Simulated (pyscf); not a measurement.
Multi-bond step: HO–GeH₃ + hydrogen chloride (HCl) → water (H₂O) + germylene (GeH₂) [singlet] + hydrogen chloride (HCl)

Gas phase, singlet surface, charge 0. Bonds broken: O1–Ge2, Ge2–H4, Cl7–H8. Bonds formed: O1–H8, H4–Cl7. Optimised with ωB97X-D3(BJ)/def2-SVP in PySCF. MP2 and CC: frozen core, UHF for open shells. ΔMP2 is the change of the MP2 total energy from the triple- to the quadruple-zeta basis.

Transition state (Å):

```xyz
8

O      0.2025    -0.5235    -0.2960
Ge    -1.4190     0.6489     0.1714
H      0.1594    -1.4466    -0.0102
H     -1.4695     0.7182    -1.6036
H     -2.1293    -0.4444     1.0225
H     -0.6953     1.5081     1.2403
Cl    -0.8161     0.0985    -2.9260
H      0.1473    -0.5142    -1.3040
```

One imaginary mode, 847i cm⁻¹; descent along it reached the two sides named, in the forms told below.

```csv
bond,change,reactant side (Å),saddle,product side
O1–Ge2,breaks,1.806,2.055,2.161
Ge2–H4,breaks,1.527,1.777,2.299
Cl7–H8,breaks,1.314,1.984,2.274
O1–H8,forms,1.752,1.010,0.978
H4–Cl7,forms,3.6,1.600,1.334
```

Electronic energies relative to the separated reactants (kcal/mol):

```tsv
level	barrier	reaction energy	reverse barrier
ωB97X-D3(BJ)/def2-TZVP	24.4	+48.2	-23.8
PBE/def2-TZVP	13.9	+43.4	-29.5
r²SCAN/def2-TZVP	17.8	+49.2	-31.4
B3LYP-D3(BJ)/def2-TZVP	18.3	+42.6	-24.3
PBE0-D3(BJ)/def2-TZVP	17.9	+46.4	-28.5
M06-2X/def2-TZVP	23.8	+47.5	-23.7
ωB97M-D3(BJ)/def2-TZVP	22.9	+42.8	-19.9
HF/def2-TZVP	41.3	+43.3	-2.0
MP2/def2-QZVPP	24.4	+48.6	-24.3
CCSD/def2-TZVPP	29.8	+45.2	-15.4
CCSD(T)/def2-TZVPP	27.1	+46.1	-19.0
CCSD(T)/def2-TZVPP + ΔMP2(QZVPP)	25.6	+44.9	-19.3
```

With CCSD(T)/def2-TZVPP + ΔMP2(QZVPP) energies and thermal terms (ideal gas, 1 atm, RRHO with modes under 100 cm⁻¹ raised to 100, one conformer, R ln 2 for chiral ones without a mode under 150 cm⁻¹), in kcal/mol:

```json
[
 {"T (K)": "298", "ΔH‡": "25.8", "ΔG‡": "35.2", "ΔH": "+43.8", "ΔG": "+34.0"},
 {"T (K)": "600", "ΔH‡": "25.8", "ΔG‡": "44.7", "ΔH": "+43.6", "ΔG": "+24.0"},
 {"T (K)": "900", "ΔH‡": "26.1", "ΔG‡": "54.1", "ΔH": "+42.6", "ΔG": "+14.3"},
 {"T (K)": "1200", "ΔH‡": "26.4", "ΔG‡": "63.4", "ΔH": "+41.4", "ΔG": "+5.1"}
]
```

On the reactant side the descent ends in a complex (not fully relaxed), 7.0 kcal/mol under the separated species and 31.4 kcal/mol under the saddle at ωB97X-D3(BJ)/def2-TZVP. On the product side the descent ends in an adduct with a Ge–O contact, 25.7 kcal/mol under the separated species and 1.9 kcal/mol under the saddle at ωB97X-D3(BJ)/def2-TZVP. At every level in the table the saddle lies under the separated products, which points to a path from their complex (located at ωB97X-D3(BJ) alone), and parting the products costs more than the saddle. The other levels are single points on the ωB97X-D3(BJ) saddle, without the product adduct, so they don't show whether a barrier remains between the adduct and the saddle. What is counted as broken (Ge–O) persists as a longer contact in the product adduct; parting that adduct is a step of its own. The same reactants have a lower exit, to H₂O + Cl–GeH₃ (barrier +8.4 kcal/mol at ωB97M-D3(BJ)/def2-TZVP, against +22.9 kcal/mol here). One saddle was located; it need not be the lowest between these sides. The CCSD(T) − MP2 part came from the unnamed code, without density fitting, on the same reference. The frozen core leaves the outer d or s,p core shells of the metals and heavy elements correlated in the MP2 and CC values, and def2-TZVPP describes them poorly, which can shift differences by a few kcal/mol. Elements up to Kr have no core potential and no relativistic terms here.
